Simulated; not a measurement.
Input file for the program: R-CCSD(T)/aug-cc-pVDZ on NH3 (SMILES N) with ghost functions, monomers drawn apart or pushed together.

Input:
```yaml
crystal:
  periodic: [false, false, false]
  atoms:
    - {symbol: N, position_ang: [0.02239654, -0.12360419, 0.07607623]}
    - {symbol: H, position_ang: [-0.34487830, -0.95889678, -0.36566199]}
    - {symbol: H, position_ang: [-0.35936962, 0.67723099, -0.41445862]}
    - {symbol: H, position_ang: [1.02652710, -0.11891398, -0.06257785]}
basis:
  gaussian:
    orbitals: aug-cc-pVDZ
    ghost_atoms:
      - {symbol: C, position_ang: [0.33598883, 0.00804669, 3.48194293]}
      - {symbol: O, position_ang: [-0.81570746, -0.06141726, 2.67070705]}
      - {symbol: H, position_ang: [0.99262558, -0.86363803, 3.35583986]}
      - {symbol: H, position_ang: [0.01015503, 0.03354400, 4.52273157]}
      - {symbol: H, position_ang: [0.92997938, 0.91261756, 3.29269537]}
      - {symbol: H, position_ang: [-0.53169350, -0.08394892, 1.73667833]}
magnetization: {spin_polarized: false}
correlation: {method: ccsd_t, electrons: outside_noble_gas}
scf: {lower_state_search: off}
```

The log:

```
WARN dft: RAYON_NUM_THREADS=1 ignored (pool sized by the plan → 1); use --threads N
Functional definition: HF
these checks for a lower state are left out or cut short: stability, starts, cluster_reference, orbital_swaps, neighbouring_geometries, increment
integrals: 0.24 GiB planned
1067 factors; integrals over basis functions are off by at most 1.1e-3 eV
mean field: 0.21 GiB planned
mean field evaluation 1: about -1527.4534 eV, gradient 3.1e1 eV
mean field evaluation 2: about -1527.4533 eV, gradient 3.1e1 eV
mean field evaluation 4: about -1529.4307 eV, gradient 1.6e0 eV
mean field evaluation 8: about -1529.4422 eV, gradient 6.5e-4 eV
mean field -1529.44220725 eV, -56.2059644232 hartree, gradient 2.8e-6 eV, S^2 0.000000; 0 other end points of the search recorded, 0 dependent functions left out
1 core orbitals not correlated
reference -1529.44220725 eV, -56.2059644232 hartree; 4, 4 occupied and 127, 127 virtual orbitals, 1067 factors
second order -5.45848914 eV of doubles, -0.00000000 eV of singles
coupled cluster: 0.71 GiB planned
cycle   1  -5.71335794 eV  change   -2.5e-1 eV  update   4.4e-2
cycle   2  -5.83886865 eV  change   -1.3e-1 eV  update   1.3e-2
cycle   3  -5.86452608 eV  change   -2.6e-2 eV  update   5.5e-3
cycle   4  -5.86388773 eV  change    6.4e-4 eV  update   1.3e-3
cycle   5  -5.86384104 eV  change    4.7e-5 eV  update   5.2e-4
cycle   6  -5.86386084 eV  change   -2.0e-5 eV  update   1.6e-4
cycle   7  -5.86381309 eV  change    4.8e-5 eV  update   6.5e-5
cycle   8  -5.86379933 eV  change    1.4e-5 eV  update   2.7e-5
cycle   9  -5.86379843 eV  change    9.0e-7 eV  update   1.1e-5
cycle  10  -5.86379708 eV  change    1.4e-6 eV  update   3.7e-6
perturbative correction -0.15272595 eV, -0.0056125753 hartree
Total energy: -1535.45873028 eV, -56.4270675665 hartree
Checks for a lower state left out: stability, starts, cluster_reference, orbital_swaps, neighbouring_geometries, increment
```

Self-consistency was reached.

Cost: roughly 9 core-seconds.
